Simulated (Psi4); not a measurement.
**C3H5F (SMILES C=CCF) at MP3/def2-SVP**

Aim: the vertical singlet–triplet gap of C3H5F at MP3/def2-SVP, from 2 runs. 

Program for the calculation: Psi4 1.11.

## 1. The system as given

C3H5F has 9 atoms, charge 0, and is taken as a singlet. SMILES: `C=CCF`. The shape is that of a PBE0-D4/def2-TZVP optimisation. This is one conformer, not always the lowest.

Bond lengths: C1–C2 1.324 Å, C2–C3 1.486 Å, C3–F4 1.387 Å, C1–H5 1.084 Å, C1–H6 1.086 Å, C2–H7 1.087 Å, C3–H8 1.096 Å, C3–H9 1.094 Å. Some angles: C1–C2–C3 123.6°, C2–C3–F4 110.3°, C1–C2–H7 120.6°, C3–C2–H7 115.9°, C2–C1–H5 121.7°, C2–C1–H6 121.3°, C2–C3–H8 111.1°, C2–C3–H9 111.2°, F4–C3–H8 106.9°, F4–C3–H9 108.2°.

## 2. The energy at MP3/def2-SVP

c3h5f.xyz reads:

```xyz
9
C3H5F
C     -0.578000     1.122500    -0.608000
C      0.352500     0.215400    -0.353400
C      0.200500    -0.852800     0.668500
F      0.430500    -2.098200     0.102300
H     -0.422500     1.909200    -1.336700
H     -1.531700     1.114000    -0.089100
H      1.299800     0.230700    -0.886500
H      0.929800    -0.730800     1.477200
H     -0.806800    -0.852300     1.094700
```

job.py reads:

```python
import psi4

psi4.set_memory(1600000000)
psi4.set_num_threads(1)
psi4.core.set_output_file('psi4.out', False)

with open('c3h5f.xyz') as f:
    atoms = ''.join(f.readlines()[2:])
m = psi4.geometry('0 1\n' + atoms + 'symmetry c1\nno_reorient\nno_com')

psi4.set_options({
    'puream': True,
    'e_convergence': 1e-09,
    'd_convergence': 1e-08,
    'scf_type': 'pk',
    'num_frozen_docc': 4,
    'mp_type': 'conv',
})

energy_value, wavefunction = psi4.energy("mp3/def2-SVP", return_wfn=True)
print(f'mp3/def2-SVP energy: {energy_value:.10f} Eh')
```

Command:

```
$ python job.py
```

psi4.out:

```text
=> Loading Basis Set <=

    Name: DEF2-SVP
    Role: ORBITAL
    Keyword: BASIS

         ---------------------------------------------------------
                                   SCF
                              RHF Reference
                        1 Threads,   1525 MiB Core
         ---------------------------------------------------------

  ==> Geometry <==

    Molecular point group: c1
    Full point group: C1

    Geometry (in Angstrom), charge = 0, multiplicity = 1:

       Center              X                  Y                   Z               Mass
    ------------   -----------------  -----------------  -----------------  -----------------
         C           -0.578000000000     1.122500000000    -0.608000000000    12.000000000000
         C            0.352500000000     0.215400000000    -0.353400000000    12.000000000000
         C            0.200500000000    -0.852800000000     0.668500000000    12.000000000000
         F            0.430500000000    -2.098200000000     0.102300000000    18.998403162730
         H           -0.422500000000     1.909200000000    -1.336700000000     1.007825032230
         H           -1.531700000000     1.114000000000    -0.089100000000     1.007825032230
         H            1.299800000000     0.230700000000    -0.886500000000     1.007825032230
         H            0.929800000000    -0.730800000000     1.477200000000     1.007825032230
         H           -0.806800000000    -0.852300000000     1.094700000000     1.007825032230

  Running in c1 symmetry.

  Rotational constants: A =      0.86944  B =      0.12485  C =      0.12064 [cm^-1]
  Rotational constants: A =  26065.01912  B =   3742.88042  C =   3616.72994 [MHz]
  Nuclear repulsion =  114.580608246719862

  Charge       = 0
  Multiplicity = 1
  Electrons    = 32
  Nalpha       = 16
  Nbeta        = 16

  ==> Algorithm <==

  SCF Algorithm Type is PK.
  DIIS enabled.
  MOM disabled.
  Fractional occupation disabled.
  Guess Type is SAD.
  Energy threshold   = 1.00e-09
  Density threshold  = 1.00e-08
  Integral threshold = 1.00e-12

  ==> Primary Basis <==

  Basis Set: DEF2-SVP
    Blend: DEF2-SVP
    Number of shells: 39
    Number of basis functions: 81
    Number of Cartesian functions: 85
    Spherical Harmonics?: true
    Max angular momentum: 2

  ==> Integral Setup <==

  Using in-core PK algorithm.
   Calculation information:
      Number of atoms:                   9
      Number of AO shells:              39
      Number of primitives:             73
      Number of atomic orbitals:        85
      Number of basis functions:        81

      Integral cutoff                 1.00e-12
      Number of threads:                 1

  Performing in-core PK
  Using 11032362 doubles for integral storage.
  We computed 290642 shell quartets total.
  Whereas there are 304590 unique shell quartets.

  ==> DiskJK: Disk-Based J/K Matrices <==

    J tasked:                  Yes
    K tasked:                  Yes
    wK tasked:                  No
    Memory [MiB]:             1144
    Schwarz Cutoff:          1E-12

  Minimum eigenvalue in the overlap matrix is 2.4449559269E-03.
  Reciprocal condition number of the overlap matrix is 4.4044130701E-04.
    Using symmetric orthogonalization.

  ==> Pre-Iterations <==

  SCF Guess: Superposition of Atomic Densities via on-the-fly atomic UHF (no occupation information).

   -------------------------
    Irrep   Nso     Nmo
   -------------------------
     A         81      81
   -------------------------
    Total      81      81
   -------------------------

  ==> Iterations <==

                        Total Energy        Delta E     RMS |[F,P]|

   @RHF iter SAD:  -214.98354373169542   -2.14984e+02   0.00000e+00
   @RHF iter   1:  -215.68054943572810   -6.97006e-01   4.27826e-03 ADIIS/DIIS
   @RHF iter   2:  -215.74586582094091   -6.53164e-02   1.69142e-03 ADIIS/DIIS
   @RHF iter   3:  -215.75435145029081   -8.48563e-03   4.15143e-04 ADIIS/DIIS
   @RHF iter   4:  -215.75512561336129   -7.74163e-04   1.20942e-04 ADIIS/DIIS
   @RHF iter   5:  -215.75517282687099   -4.72135e-05   2.27912e-05 DIIS
   @RHF iter   6:  -215.75517574800833   -2.92114e-06   5.84114e-06 DIIS
   @RHF iter   7:  -215.75517602047211   -2.72464e-07   1.98318e-06 DIIS
   @RHF iter   8:  -215.75517605481315   -3.43410e-08   8.82264e-07 DIIS
   @RHF iter   9:  -215.75517606196161   -7.14846e-09   2.19956e-07 DIIS
   @RHF iter  10:  -215.75517606239251   -4.30902e-10   7.96315e-08 DIIS
   @RHF iter  11:  -215.75517606243955   -4.70379e-11   1.70404e-08 DIIS
   @RHF iter  12:  -215.75517606244262   -3.06954e-12   4.39090e-09 DIIS
  Energy and wave function converged.

  ==> Post-Iterations <==

    Orbital Energies [Eh]
    ---------------------

    Doubly Occupied:

       1A    -26.259840     2A    -11.315739     3A    -11.247006
       4A    -11.244912     5A     -1.555110     6A     -1.072591
       7A     -0.930508     8A     -0.783196     9A     -0.704968
      10A     -0.685754    11A     -0.670842    12A     -0.618756
      13A     -0.572301    14A     -0.523301    15A     -0.501482
      16A     -0.387823

    Virtual:

      17A      0.150762    18A      0.193151    19A      0.207737
      20A      0.224796    21A      0.267852    22A      0.279024
      23A      0.336322    24A      0.424316    25A      0.504574
      26A      0.571386    27A      0.604053    28A      0.620324
      29A      0.700027    30A      0.718054    31A      0.755226
      32A      0.810482    33A      0.844199    34A      0.858184
      35A      0.872754    36A      0.887206    37A      0.892522
      38A      0.905226    39A      0.942319    40A      1.015295
      41A      1.103500    42A      1.317526    43A      1.374711
      44A      1.453405    45A      1.475763    46A      1.506654
      47A      1.592687    48A      1.668095    49A      1.719811
      50A      1.871252    51A      1.889804    52A      1.923613
      53A      1.981499    54A      2.002320    55A      2.041360
      56A      2.081957    57A      2.097541    58A      2.145363
      59A      2.175071    60A      2.191415    61A      2.227077
      62A      2.288380    63A      2.406872    64A      2.483497
      65A      2.525641    66A      2.583942    67A      2.704106
      68A      2.734308    69A      2.840986    70A      2.880789
      71A      3.059812    72A      3.126235    73A      3.149600
      74A      3.269493    75A      3.389501    76A      3.515148
      77A      3.526341    78A      3.653747    79A      3.768191
      80A      3.797744    81A      4.194402

    Final Occupation by Irrep:
              A
    DOCC [    16 ]
    NA   [    16 ]
    NB   [    16 ]

  @RHF Final Energy:  -215.75517606244262

   => Energetics <=

    Nuclear Repulsion Energy =            114.5806082467198621
    One-Electron Energy =                -522.5233101700547422
    Two-Electron Energy =                 192.1875258608922650
    Total Energy =                       -215.7551760624426151

Computation Completed

Properties will be evaluated at   0.000000,   0.000000,   0.000000 [a0]

Properties computed using the SCF density matrix

 Multipole Moments:

 ------------------------------------------------------------------------------------
     Multipole            Electronic (a.u.)      Nuclear  (a.u.)        Total (a.u.)
 ------------------------------------------------------------------------------------

 L = 1.  Multiply by 2.5417464519 to convert [e a0] to [Debye]
 Dipole X            :         -6.1667359            6.0340845           -0.1326515
 Dipole Y            :         27.8190134          -27.0276189            0.7913945
 Dipole Z            :          1.3855751           -1.0905609            0.2950141
 Magnitude           :                                                    0.8549473

 ------------------------------------------------------------------------------------

	total time  =          1 seconds =       0.02 minutes
 MINTS: Wrapper to libmints.

   Calculation information:
      Number of threads:                 1
      Number of atoms:                   9
      Number of AO shells:              39
      Number of SO shells:              39
      Number of primitives:             73
      Number of atomic orbitals:        85
      Number of basis functions:        81

      Number of irreps:                  1
      Integral cutoff                 1.00e-12
      Number of functions per irrep: [  81 ]

 OEINTS: Overlap, kinetic, potential, dipole, and quadrupole integrals
         stored in file 35.

      Computing two-electron integrals...done
      Computed 5173089 non-zero two-electron integrals.
        Stored in file 33.

  Module OCC Options:
  ----------------------------------------------------------------------------
  ACTIVE                        => (empty)
  BASIS_RELATIVISTIC            => (empty)
  BENCH                         => (empty)
  CACHELEVEL                    => (empty)
  CCL_ENERGY                    => (empty)
  CC_MAXITER                    => (empty)
  CC_TYPE                       => (empty)
  CEPA_OS_SCALE                 => (empty)
  CEPA_SOS_SCALE                => (empty)
  CEPA_SS_SCALE                 => (empty)
  CEPA_TYPE                     => (empty)
  CI_TYPE                       => (empty)
  CUBEPROP_BASIS_FUNCTIONS      => (empty)
  CUBEPROP_FILEPATH             => (empty)
  CUBEPROP_ISOCONTOUR_THRESHOLD => (empty)
  CUBEPROP_ORBITALS             => (empty)
  CUBEPROP_TASKS                => (empty)
  CUBIC_BASIS_TOLERANCE         => (empty)
  CUBIC_BLOCK_MAX_POINTS        => (empty)
  CUBIC_GRID_OVERAGE            => (empty)
  CUBIC_GRID_SPACING            => (empty)
  CUTOFF                        => (empty)
  DDX                           => (empty)
  DEBUG                         => (empty)
  DERTYPE                       => (empty)
  DF_BASIS_CC                   => (empty)
  DIE_IF_NOT_CONVERGED          => (empty)
  DIIS_MAX_VECS                 => (empty)
  DIIS_MIN_VECS                 => (empty)
  DKH_ORDER                     => (empty)
  DOCC                          => (empty)
  DO_DIIS                       => (empty)
  DO_LEVEL_SHIFT                => (empty)
  DO_SCS                        => (empty)
  DO_SOS                        => (empty)
  E3_SCALE                      => (empty)
  EA_POLES                      => (empty)
  EKT_EA                        => (empty)
  EKT_IP                        => (empty)
  EP_EA_POLES                   => (empty)
  EP_IP_POLES                   => (empty)
  EP_MAXITER                    => (empty)
  EXTERNAL_POTENTIAL_SYMMETRY   => (empty)
  E_CONVERGENCE                 => 1e-09           !
  FREEZE_CORE                   => (empty)
  FREEZE_CORE_POLICY            => (empty)
  FROZEN_DOCC                   => (empty)
  FROZEN_UOCC                   => (empty)
  INTEGRAL_PACKAGE              => (empty)
  IP_POLES                      => (empty)
  LEVEL_SHIFT                   => (empty)
  LITERAL_CFOUR                 => (empty)
  LS_THC_BASIS_TOLERANCE        => (empty)
  LS_THC_DF                     => (empty)
  LS_THC_PRUNING_SCHEME         => (empty)
  LS_THC_RADIAL_POINTS          => (empty)
  LS_THC_SPHERICAL_POINTS       => (empty)
  LS_THC_S_EPSILON              => (empty)
  LS_THC_WEIGHTS_TOLERANCE      => (empty)
  MAT_NUM_COLUMN_PRINT          => (empty)
  MAX_MOGRAD_CONVERGENCE        => (empty)
  MAX_RADIAL_MOMENT             => (empty)
  MBIS_D_CONVERGENCE            => (empty)
  MBIS_MAXITER                  => (empty)
  MBIS_PRUNING_SCHEME           => (empty)
  MBIS_RADIAL_POINTS            => (empty)
  MBIS_SPHERICAL_POINTS         => (empty)
  MOGRAD_DAMPING                => (empty)
  MOLDEN_WITH_VIRTUAL           => (empty)
  MO_MAXITER                    => (empty)
  MO_READ                       => (empty)
  MO_STEP_MAX                   => (empty)
  MO_WRITE                      => (empty)
  MP2_OS_SCALE                  => (empty)
  MP2_SOS_SCALE                 => (empty)
  MP2_SOS_SCALE2                => (empty)
  MP2_SS_SCALE                  => (empty)
  MP2_TYPE                      => (empty)
  MP_TYPE                       => CONV            !
  NAT_ORBS                      => (empty)
  NUM_FROZEN_DOCC               => 4               !
  NUM_FROZEN_UOCC               => (empty)
  NUM_GPUS                      => (empty)
  OCC_ORBS_PRINT                => (empty)
  OEPROP                        => (empty)
  OPT_METHOD                    => (empty)
  ORBITAL_OPTIMIZER_PACKAGE     => (empty)
  ORB_OPT                       => FALSE           !
  ORB_RESP_SOLVER               => (empty)
  ORTH_TYPE                     => (empty)
  OS_SCALE                      => (empty)
  PARENT_SYMMETRY               => (empty)
  PCG_BETA_TYPE                 => (empty)
  PCG_CONVERGENCE               => (empty)
  PCG_MAXITER                   => (empty)
  PCM                           => (empty)
  PE                            => (empty)
  PRINT                         => (empty)
  PRINT_NOONS                   => (empty)
  PROPERTIES                    => (empty)
  PROPERTIES_ORIGIN             => (empty)
  PUREAM                        => TRUE            !
  QC_MODULE                     => (empty)
  RAS1                          => (empty)
  RAS2                          => (empty)
  RAS3                          => (empty)
  RAS4                          => (empty)
  RELATIVISTIC                  => (empty)
  RELAXED                       => (empty)
  REMP_A                        => (empty)
  RESTRICTED_DOCC               => (empty)
  RESTRICTED_UOCC               => (empty)
  RMS_MOGRAD_CONVERGENCE        => (empty)
  R_CONVERGENCE                 => (empty)
  SCF_TYPE                      => PK              !
  SCREENING                     => (empty)
  SCS_TYPE                      => (empty)
  SOCC                          => (empty)
  SOS_TYPE                      => (empty)
  SPIN_SCALE_TYPE               => NONE            !
  SS_SCALE                      => (empty)
  SYMMETRIZE                    => (empty)
  TPDM_ABCD_TYPE                => (empty)
  WFN                           => (empty)
  WFN_TYPE                      => OMP3            !
  WRITER_FILE_LABEL             => (empty)
  ZORA_BASIS_TOLERANCE          => (empty)
  ZORA_NR_DEBUG                 => (empty)
  ZORA_PRUNING_SCHEME           => (empty)
  ZORA_RADIAL_POINTS            => (empty)
  ZORA_SPHERICAL_POINTS         => (empty)

 ==============================================================================
 ==============================================================================
 ==============================================================================

                             MP3

 ==============================================================================
 ==============================================================================
 ==============================================================================

	MO spaces per irreps...

	IRREP   FC    OCC   VIR  FV
	==============================
	   A     4    12    65    0
	==============================

	Computing MP2 energy using SCF MOs (Canonical MP2)...
	==============================================================================
	Nuclear Repulsion Energy (a.u.)    :   114.58060824671986
	SCF Energy (a.u.)                  :  -215.75517606244262
	REF Energy (a.u.)                  :  -215.75517606244262
	Alpha-Alpha Contribution (a.u.)    :    -0.07133569683769
	Alpha-Beta Contribution (a.u.)     :    -0.44559629434577
	Beta-Beta Contribution (a.u.)      :    -0.07133569683769
	Scaled_SS Correlation Energy (a.u.):    -0.04755713122513
	Scaled_OS Correlation Energy (a.u.):    -0.53471555321492
	SCS-MP2 Total Energy (a.u.)        :  -216.33744874688264
	SOS-MP2 Total Energy (a.u.)        :  -216.33445124509211
	SCSN-MP2 Total Energy (a.u.)       :  -216.00627771531128
	SCS-MP2-VDW Total Energy (a.u.)    :  -216.39687501604291
	SOS-PI-MP2 Total Energy (a.u.)     :  -216.37901087452670
	MP2 Correlation Energy (a.u.)      :    -0.58826768802115
	MP2 Total Energy (a.u.)            :  -216.34344375046376
	==============================================================================

	Computing MP3 energy using SCF MOs (Canonical MP3)...
	==============================================================================
	Nuclear Repulsion Energy (a.u.)    :   114.58060824671986
	SCF Energy (a.u.)                  :  -215.75517606244262
	REF Energy (a.u.)                  :  -215.75517606244262
	Alpha-Alpha Contribution (a.u.)    :    -0.06710289077367
	Alpha-Beta Contribution (a.u.)     :    -0.48555307152956
	Beta-Beta Contribution (a.u.)      :    -0.06710289077367
	MP2.5 Correlation Energy (a.u.)    :    -0.60401327054902
	MP2.5 Total Energy (a.u.)          :  -216.35918933299163
	SCS-MP3 Total Energy (a.u.)        :  -216.34532153814658
	3rd Order Energy (a.u.)            :    -0.03149116505574
	MP3 Correlation Energy (a.u.)      :    -0.61975885307690
	MP3 Total Energy (a.u.)            :  -216.37493491551950
	==============================================================================

	total time  =          2 seconds =       0.03 minutes
```

On the terminal:

```text
mp3/def2-SVP energy: -216.3749349155 Eh
```

Run time: 5.4 s. Hardware: 1 thread of Intel Xeon Platinum 8488C (Sapphire Rapids), shared host; peak memory 0.45 GiB.

[end of part 1 of 2]
